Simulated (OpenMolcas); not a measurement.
**A workflow on SF (Monosulfur monofluoride)**

Aim: a single-point energy (doublet SF, ROHF/ANO-S-MB), then the vertical excitations (doublet SF, CASSCF(5,4)/ANO-S-VDZ), then the vertical excitations (doublet SF, CASPT2(5,4)/ANO-S-VDZ), then the energy (quartet SF, CASPT2(5,4)/ANO-S-VDZ) of FS. 

Program for the calculation: OpenMolcas 26.06.

## Step 1: The molecule

SF has 2 atoms, charge 0, and is taken as a doublet. SMILES: `F[S]`. The shape is that of a PBE0-D4/def2-TZVP optimisation.

Bond lengths: F1–S2 1.594 Å.

## Step 2: The energy at ROHF/ANO-S-MB (run 1)

step1.inp reads:

```
* FS Hartree-Fock
>>> EXPORT MOLCAS_PRINT=2
&gateway
coord
2
bohr
F      0.00000000     0.00000000     0.03046239
S      0.00000000     0.00000000     3.04323385
basis
ANO-S-MB
group
NoSym
&seward
&scf
uhf
spin
2
prorbitals
0
&rasscf
fileorb
$Project.UnaOrb
spin
2
nactel
1 0 0
inactive
12
ras2
1
outorbitals
Canonical
orblisting
Nothing
```

Run with:

```bash
export MOLCAS_MEM=1860
pymolcas step1.inp > step1.log
```

The log of the run:

```text
--- Start Module: gateway ---
[...]
--- Stop Module: gateway /rc=_RC_ALL_IS_WELL_ ---
[...]
      Basis functions           14
[...]
--- Start Module: scf ---
[...]
       Convergence after  11 Iterations
[...]
::    Total SCF energy                               -496.8259188263
[...]
      Total spin, S                                     0.5008777619
[...]
--- Stop Module: scf /rc=_RC_ALL_IS_WELL_ ---
--- Start Module: rasscf ---
[...]
      Number of active orbitals                  1
[...]
      Spin quantum number                      0.5
[...]
      Active orbitals                            1
[...]
      Number of CSFs                             1
[...]
      Number of root(s) required                 1
[...]
      Convergence after  7 iterations
[...]
      printout of CI-coefficients larger than  0.05 for root  1
      energy=    -496.825552
      conf/sym  1     Coeff  Weight
             1  u   1.00000 1.00000
      Natural orbitals and occupation numbers for root  1
      sym 1:   1.000000
      ************************************************************************************************************************
      *                                                    Final results                                                     *
[...]
::    RASSCF root number  1 Total energy:   -496.82555177
[...]
      Total electronic charge=   25.000000
      Total            charge=   -0.000000
[...]
      Dipole Moment (debye):
      Origin of the operator (angstrom)=    0.0000    0.0000    1.0162
                   X= -4.2944E-16               Y=  7.5130E-17               Z=  1.2646E+00           Total=  1.2646E+00
      Quadrupole Moment (debye*angstrom):
[...]
--- Stop Module: rasscf /rc=_RC_ALL_IS_WELL_ ---
[...]
```

Wall time 1.6 s (1 thread of Intel Xeon 6975P-C (Granite Rapids), shared host); peak memory 0.37 GiB.

## Step 3: The excited states at CASSCF(5,4)/ANO-S-VDZ (3 states averaged) (run 2)

step2.inp reads:

```
* FS CASSCF
>>> EXPORT MOLCAS_PRINT=2
&GATEWAY
COORD
2
bohr
F      0.00000000     0.00000000     0.03046239
S      0.00000000     0.00000000     3.04323385
BASIS = ANO-S-MB
GROUP = NoSym
&SEWARD
&RASSCF
FILEORB = $CurrDir/step1.RasOrb
SPIN = 2
NACTEL = 5 0 0
INACTIVE = 10
RAS2 = 4
CIROOT = 3 3 1
ORBLISTING = Nothing
>>> COPY $Project.RunFile RUNFIL1
>>> COPY $Project.RasOrb INPORB
&GATEWAY
COORD
2
bohr
F      0.00000000     0.00000000     0.03046239
S      0.00000000     0.00000000     3.04323385
BASIS = ANO-S-VDZ
GROUP = NoSym
&SEWARD
>>> COPY $Project.RunFile RUNFIL2
&EXPBAS
&RASSCF
FILEORB = $Project.ExpOrb
SPIN = 2
NACTEL = 5 0 0
INACTIVE = 10
RAS2 = 4
CIROOT = 3 3 1
ORBLISTING = Nothing
ORBAPPEAR = Compact
```

Run with:

```bash
export MOLCAS_MEM=1860
pymolcas step2.inp > step2.log
```

The log of the run:

```text
[...]
      Basis functions           14
[...]
      Number of active orbitals                  4
[...]
      Spin quantum number                      0.5
[...]
      Active orbitals                            4
[...]
      Number of CSFs                            20
[...]
      Number of root(s) required                 3
[...]
      Convergence after  9 iterations
[...]
      Natural orbitals and occupation numbers for root  1
      sym 1:   1.953135   1.998019   1.000000   0.048846
      Natural orbitals and occupation numbers for root  2
      sym 1:   1.953135   1.000000   1.998019   0.048846
      Natural orbitals and occupation numbers for root  3
      sym 1:   1.057844   1.909513   1.909515   0.123128
      ************************************************************************************************************************
      *                                                    Final results                                                     *
[...]
::    RASSCF root number  1 Total energy:   -496.84834104
::    RASSCF root number  2 Total energy:   -496.84834104
::    RASSCF root number  3 Total energy:   -496.62628104
[...]
      Basis functions           22
[...]
      Convergence after 15 iterations
[...]
      Natural orbitals and occupation numbers for root  1
      sym 1:   1.966776   1.000000   1.996487   0.036736
      Natural orbitals and occupation numbers for root  2
      sym 1:   1.966776   1.996487   1.000000   0.036736
      Natural orbitals and occupation numbers for root  3
      sym 1:   2.000000   1.000000   1.000000   1.000000
[...]
::    RASSCF root number  1 Total energy:   -496.89381268
::    RASSCF root number  2 Total energy:   -496.89381268
::    RASSCF root number  3 Total energy:   -496.69109532
[...]
      Total electronic charge=   25.000000
      Total            charge=   -0.000000
[...]
```

Run time: 3.3 s. Hardware: 1 thread of Intel Xeon 6975P-C (Granite Rapids), shared host; peak memory 0.37 GiB.

Run 3 isn't shown in full; the table further down has it.

## Step 4: The quartet: the energy at CASPT2(5,4)/ANO-S-VDZ (ipea shift 0.25 Eh, pt2 variant SS) (run 4)

step4.inp reads:

```
&gateway
 coord
 2
 angstrom
 F        0.000000       0.000000       0.016120
 S        0.000000       0.000000       1.610410
 basis
 ANO-S-VDZ
 group
 NoSym

&seward

&rasscf
 fileorb
 $CurrDir/step2.RasOrb
 spin
 4
 nactel
 5 0 0
 inactive
 10
 ras2
 4
 orblisting
 Nothing
 orbappear
 Compact

&caspt2
 imaginary
 0.2

&rassi
 nrofjobiphs
 1 all
 iphnames
 JOBMIX
 ejob
```

Run with:

```bash
export MOLCAS_MEM=1860
pymolcas step4.inp > step4.log
```

The log of the run:

```text
[...]
      Basis functions           22
[...]
      Number of active orbitals                  4
[...]
      Spin quantum number                      1.5
[...]
      Active orbitals                            4
[...]
      Number of CSFs                             4
[...]
      Number of root(s) required                 1
[...]
      Convergence after 13 iterations
[...]
      printout of CI-coefficients larger than  0.05 for root  1
      energy=    -496.765393
      conf/sym  1111     Coeff  Weight
             1  2uuu   1.00000 1.00000
      Natural orbitals and occupation numbers for root  1
      sym 1:   2.000000   1.000000   1.000000   1.000000
      ************************************************************************************************************************
      *                                                    Final results                                                     *
[...]
::    RASSCF root number  1 Total energy:   -496.76539319
[...]
      Total electronic charge=   25.000000
      Total            charge=   -0.000000
[...]
      Dipole Moment (debye):
      Origin of the operator (angstrom)=    0.0000    0.0000    1.0162
                   X=  2.1790E-12               Y=  1.8588E-12               Z=  2.8474E+00           Total=  2.8474E+00
      Quadrupole Moment (debye*angstrom):
[...]
      E2 (Variational):          -0.1658758569
      Total energy:            -496.9312690424
[...]
      Reference weight:           0.94213
[...]
::    CASPT2 Root  1     Total energy:   -496.93126904
[...]
::    RASSI State    1     Total energy:    -496.93126904243633
[...]
  SPIN-FREE ENERGIES:
  (Shifted by EMIN (a.u.) =       -496.9312690424)
 SF State       Relative EMIN(au)   Rel lowest level(eV)    D:o, cm**(-1)      Abs_M
     1             0.0000000000        0.0000000000              0.0000         0.0
[...]
```

Run time: 1.4 s. Hardware: 1 thread of Intel Xeon 6975P-C (Granite Rapids), shared host; peak memory 0.37 GiB.

## Step 5: Overview of the runs

```csv
run,level,task,active rule,partner,energy (Eh),dipole moment (D) of the reference,wall time
1,ROHF/ANO-S-MB,energy,–,base,-496.825552,1.26,1.6 s
2,"CASSCF(5,4)/ANO-S-VDZ (3 states averaged)",excited,frontier window,base,-496.893813,1.68,3.3 s
3,"CASPT2(5,4)/ANO-S-VDZ (ipea shift 0.25 Eh, pt2 variant MS, 3 states averaged)",excited,frontier window,base,-497.039858,1.68,1.6 s
4,"CASPT2(5,4)/ANO-S-VDZ (ipea shift 0.25 Eh, pt2 variant SS)",energy,frontier window,other spin,-496.931269,2.85,1.4 s
```

## Step 6: Outcome

| quantity | value |
| --- | --- |
| quartet: total energy | -496.93127 Eh |
| quartet: dipole moment (CASSCF density) | 2.85 D |

What this shows: In run 1 the basis is minimal, so the values are rough. All runs together took 7.9 s, the longest 3.3 s.
